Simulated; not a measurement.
Reactions of `COCC=S`.

Isolated molecules relaxed with PBE0-D4/def2-TZVP; ΔE leaves out vibrations. CCSD(T)/CBS is the MP2 limit (def2-TZVPP, def2-QZVPP) plus CCSD(T) − MP2 in def2-TZVPP, frozen cores. This one scheme is used for every species. Double bonds are as drawn, so ΔE can hold a change between cis and trans. Each species was taken in one conformer, which may not be the lowest.

(1) Order these by ΔE at CCSD(T)/CBS, lowest first. (Best estimate.)
A. `COCC=S` → `CCSC=O`
B. `COCC=S` + CH₃OH → `COCOC` + `C=S`
C. `COCC=S` + `O/C=C\Cl` → `CO/C=C/Cl` + `OCC=S`
D. `COCC=S` → `CCC(=O)S`
E. `COCC=S` → `C=C(O)SC`

Largest T1 diagnostic: 0.016, for `C=S`.

Answers

(1) D (-145.1 kJ/mol), A (-124.9 kJ/mol), E (-62.1 kJ/mol), C (+10.2 kJ/mol), B (+18.8 kJ/mol).

Wall-clock times of runs on species here: PBE0-D4/def2-TZVP vibrational analysis (7 runs), 12 s to 2.9 min each. They ran on 2 to 4 threads of Arm Neoverse V1 or Arm Neoverse V2 (where recorded). Some shared hosts; development build.
